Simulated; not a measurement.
## How the lattice parameter a of SiC (P6₃mc, No. 186, 12 atoms in the cell) moves with the method

No measured value is used here.

| level (code) | value (Å) |
|---|---|
| LDA | ___ |
| PBE | 3.095 |
| PBEsol | ___ |
| PBE-D3(BJ) | 3.073 |
| PBE-D4 | 3.075 |
| r²SCAN-D4 | 3.072 |
| r²SCAN+rVV10 | 3.076 |
| PBE0 | 3.073 |

Q: Complete the blanks.

A: 
- LDA, value (Å): 3.059
- PBEsol, value (Å): 3.079

LDA, PBE, PBEsol, PBE-D3(BJ), PBE-D4, r²SCAN-D4, r²SCAN+rVV10, PBE0: the relaxation could not lower the start's symmetry, so the cell can be a saddle point above a distorted one. Cutoffs and k meshes differ between the levels. The program's density-functional and Hartree–Fock values are scalar-relativistic unless marked +SOC, with PAW data made under PBE.
